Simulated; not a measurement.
PBE against PBE0 for acetic acid. Each level is taken at its own relaxed geometries (where no basis is named, def2-TZVP; DFT functionals carry a dispersion term only where D3 is named).

The structure compared is the lowest at PBE0 among those that both levels reach and that pass the checks made (modes over 15 cm⁻¹, clear bonding, no singlet with degenerate open orbitals and, where defined, T1 under 0.022 for singlets or 0.03 for open shells and <S²> within 0.1 of the pure value). Its geometry at PBE0:

```xyz
8

C     -0.9478    -0.1559     0.0091
C      0.4612     0.3082    -0.1805
O      1.3321    -0.4561     0.5055
O      0.8126     1.2388    -0.8519
H     -1.6227     0.4916    -0.5441
H     -1.0461    -1.1860    -0.3388
H     -1.2013    -0.1466     1.0708
H      2.2118    -0.0940     0.3299
```
Charge 0, spin multiplicity 1.

```
quantity                                                PBE  r2SCAN  B3LYP (VWN5)   PBE0  PBE − PBE0
----------------------------------------------------  -----  ------  ------------  -----  ----------
triplet above singlet (kcal/mol)                       97.7    94.4          97.4   96.9        +0.8
mean C–C bond of the singlet (Å)                      1.505   1.497         1.503  1.495      +0.009
mean C–H bond of the singlet (Å)                      1.097   1.090         1.090  1.090      +0.007
shortest O–C bond of the singlet (Å)                  1.213   1.204         1.203  1.200      +0.013
longest O–C bond of the singlet (Å)                   1.367   1.357         1.357  1.347      +0.020
mean O–H bond of the singlet (Å)                      0.980   0.971         0.970  0.967      +0.013
highest mode of the singlet (cm⁻¹)                     3610    3714          3724   3787        -177
harmonic zero-point energy of the singlet (kcal/mol)  37.49   38.53         38.58  38.92       -1.43
```

Energy differences are electronic, without zero-point terms. Open shells are unrestricted. Singlets are unrestricted at PBE, r2SCAN, B3LYP (VWN5), PBE0. Only some starts were tried; other isomers or loose complexes may lie lower. Multiplicity 5 is left out (unconverged or unlike at the two levels, or too high above the lowest end found). Modes are matched by rank, not by symmetry. The multiplicity alone is fixed; the levels may sit in different spatial states. 

PBE0 is itself an approximate functional, so these are differences between two approximations. Differences are taken before rounding.
Like structures have the same bonds, angles within 12° and torsions within 30°; open shells and d-metal species must also agree within 0.045 Å and 12 % in the top mode, and such a diatomic may not be both longer by over 0.015 Å and stiffer by over 3 % at one level, to screen out the grossest mismatches of electronic state.
Bonds are judged by distance (1.2 times the sum of covalent radii, 1.32 for bridging hydrogen, 1.5 where pieces are held stiffly; atoms across a flat four-ring of two O, N, S or halogen bridges, and doubly bridged s-block atoms, are not joined).
